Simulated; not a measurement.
Coupled-cluster run, C3H8O2 (`COCCO`).

```yaml
crystal:
  periodic: [false, false, false]
  atoms:
    - {symbol: C, position_ang: [-1.543483, 0.451259, 0.650642]}
    - {symbol: O, position_ang: [-0.207942, 0.886312, 0.671390]}
    - {symbol: C, position_ang: [0.735273, -0.161423, 0.582945]}
    - {symbol: C, position_ang: [0.912097, -0.627349, -0.846260]}
    - {symbol: O, position_ang: [1.267034, 0.443979, -1.685514]}
    - {symbol: H, position_ang: [-2.172148, 1.333841, 0.769917]}
    - {symbol: H, position_ang: [-1.811134, -0.043586, -0.291072]}
    - {symbol: H, position_ang: [-1.744903, -0.243135, 1.477197]}
    - {symbol: H, position_ang: [1.677666, 0.254598, 0.948064]}
    - {symbol: H, position_ang: [0.447249, -1.000727, 1.232222]}
    - {symbol: H, position_ang: [1.717617, -1.365431, -0.891184]}
    - {symbol: H, position_ang: [-0.002838, -1.121474, -1.205428]}
    - {symbol: H, position_ang: [0.725502, 1.193126, -1.412917]}
basis:
  gaussian: {orbitals: def2-TZVPP}
correlation: {method: ccsd_t}
```

```sh
$ dft run in.yaml --threads 2 --pin off --events-out ev --progress --plain --max-ram 32768MiB --backend cuda --devices 0, --max-vram 18GiB
```

Output of the program, abridged:

```
Functional definition: HF
1599 factors; integrals over basis functions are off by at most 9.3e-4 eV
mean field evaluation 1: about -7290.7272 eV, gradient 4.0e1 eV
mean field evaluation 2: about -7291.0254 eV, gradient 4.0e1 eV
mean field evaluation 4: about -7294.5317 eV, gradient 4.9e0 eV
mean field evaluation 8: about -7294.5937 eV, gradient 2.4e-1 eV
mean field -7294.59387433 eV, -268.0713804283 hartree, gradient 2.7e-6 eV, S^2 0.000000; 0 other end points of the search recorded, 0 dependent functions left out
5 core orbitals not correlated: weight in the atoms' cores, before any rotation towards them, 1.000 or more for the frozen orbitals, at most 0.000 for the correlated occupied ones
reference -7294.59387433 eV, -268.0713804283 hartree; 16, 16 occupied and 246, 246 virtual orbitals, 1599 factors
second order -27.27911297 eV of doubles, -0.00000000 eV of singles
cycle   1  -27.58562585 eV  change   -3.1e-1 eV  update   1.0e-1
cycle   2  -28.20622490 eV  change   -6.2e-1 eV  update   2.8e-2
cycle   3  -28.33830412 eV  change   -1.3e-1 eV  update   1.4e-2
cycle   4  -28.32855088 eV  change    9.8e-3 eV  update   2.9e-3
cycle   5  -28.32850553 eV  change    4.5e-5 eV  update   1.3e-3
cycle   6  -28.32936604 eV  change   -8.6e-4 eV  update   4.1e-4
cycle   7  -28.32917620 eV  change    1.9e-4 eV  update   1.8e-4
cycle   8  -28.32909280 eV  change    8.3e-5 eV  update   5.7e-5
cycle   9  -28.32910262 eV  change   -9.8e-6 eV  update   2.3e-5
perturbative correction -1.05378226 eV, -0.0387257836 hartree
Total energy: -7323.97675920 eV, -269.1511815310 hartree
```

Run time 10 s (2 threads of an AMD EPYC 7R13 on a shared host and a share of an NVIDIA H100 80 GB); peak host memory 1.1 GiB.

The correlation energy is -29.383 eV, 3.6 % of it from (T); the T1 diagnostic reads 0.0104.
